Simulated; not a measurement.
# A substitution series on C: H to OH

Gas-phase molecules. On one C centre that keeps F, n of the H ligands are replaced by OH. The dipole moment y in D at wB97M-V/def2-TZVPP. Shapes: PBE0-D4/def2-TZVP. Flexible molecules stand in one conformer, not always the lowest. Programs: an electronic-structure code.

| molecule | n | y (D) |
| --- | --- | --- |
| CH3F | 0 | 1.78 |
| CH3FO | 1 | 1.82 |
| CH3FO2 | 2 | ? |
| CH3FO3 | 3 | 1.87 |

Problem. Fit y = c + s·n to the known rows and predict CH3FO2.

Solution. 
1. Means of the 3 rows: n = 1.33333, y = 1.823.
2. Σ(Δn)² = 4.6667, Σ(Δn·Δy) = 0.13667, so the slope is 0.13667/4.6667 = 0.029286.
3. Intercept: 1.823 − (0.029286) × 1.33333 = 1.784. The largest residual of the fit is 0.006.
4. CH3FO2: 1.784 + (0.029286) × 2 = 1.84 D.

The run gave 2.13 D, so the prediction is off by -0.29 D, more than the largest residual. The steps per swap are uneven (+0.04, +0.31, -0.26), so a line is a poor model. Dipoles add as vectors. Other levels give for CH3FO2: PBE-D4/def2-TZVPP 2.05; r2SCAN-D4/def2-TZVPP 2.11; B3LYP-D4/def2-TZVPP 2.14 D. The series isn't monotonic at this level.

Time and hardware: 16 timed runs behind this (inputs of 5 to 8 atoms) needed 0.7 to 7.5 s of wall time each (median 2.1 s), on 2 threads of Arm Neoverse V1 or Intel Xeon 6975P-C (where recorded). Some hosts were shared with other jobs. The program was a development build.
